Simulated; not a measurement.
For 1T (CdI2-type) PdTe2, PBE-D3(BJ) (PAW) gives:

| Property | Value |
|---|---|
| lattice parameter a | 4.049 Å |
| c axis length | 5.045 Å |
| enthalpy of formation | -0.347 eV/atom |

**Question.** What does HSE06 (plane waves, PAW) give for the same quantities?

**Answer.** 
- lattice constant a: 4.062 Å (rises by 0.3 %)
- lattice parameter c: 5.133 Å (rises by 1.7 %)
- formation enthalpy: -0.410 eV/atom (moves by -0.063 eV/atom)

Changes are worked out from the printed values.

Unless a cell is named, each level is at its own relaxed cell (PBE-D3(BJ) 23.87, HSE06 24.45 Å³/atom).

Levels without +SOC leave out spin–orbit coupling, which shifts energies and cells of such heavy elements.

Caveats: the cell comes from a level without a dispersion term, which matters for the spacing of layers, chains or molecules (HSE06). The program's density-functional and Hartree–Fock values are scalar-relativistic unless marked +SOC, with PAW data made under PBE.

The program is a first-principles code.
